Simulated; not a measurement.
System: C₂H (charge 0, doublet). It need not be the lowest isomer of its formula. 
Geometry from a B3LYP-D3(BJ)/def2-TZVP optimisation:
```
C
C 1 1.2000
H 1 1.0642 2 180.00
```
Charge 0, spin multiplicity 2.

Wanted: vertical ionisation energy (to the triplet state of charge +1; each state is the SCF solution reached for its spin; the UHF <S^2> is 2.14 for the triplet (pure: 2.00) and 1.11 for the doublet (pure: 0.75); for the doublet T1 is 0.062), in eV. Cores are frozen in the correlated levels unless marked. UHF or UKS for open shells. Spin-orbit coupling is left out. Non-relativistic. CBS marks a two-point X^-3 extrapolation of the correlation energy; Hartree-Fock from the larger set.

CCSD(T)/CBS(def2-TZVPPD,def2-QZVPPD) gives 11.75 eV.

**Question.** Another calculation gave 11.54 eV. Which level was it?
(A) SVWN5/def2-TZVPD
(B) PBE/def2-TZVPD
(C) wB97M-V/def2-TZVPD
(D) BHLYP/def2-TZVPD

**Answer.** C, wB97M-V/def2-TZVPD. The others give 11.97 (SVWN5), 11.33 (BHLYP), 11.68 (PBE) eV.
